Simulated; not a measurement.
## Energy of Zr (space group No. 191) less that of hcp Zr, by level of theory

No measured value is used here.

```csv
level (code),value (meV/atom)
LDA,…
PBE,-1
r²SCAN,-13
HSE06,-2
PBE0,-4
```

### Question
Some entries are withheld; supply them.

### Answer

- LDA, value (meV/atom): -15

HSE06, PBE0: hybrids on metals are sensitive to the k mesh and can open a false gap. Values are at the level's own equilibrium cell; PBE0 at the r²SCAN cell. The program's density-functional and Hartree–Fock values are scalar-relativistic unless marked +SOC, with PAW data made under PBE.
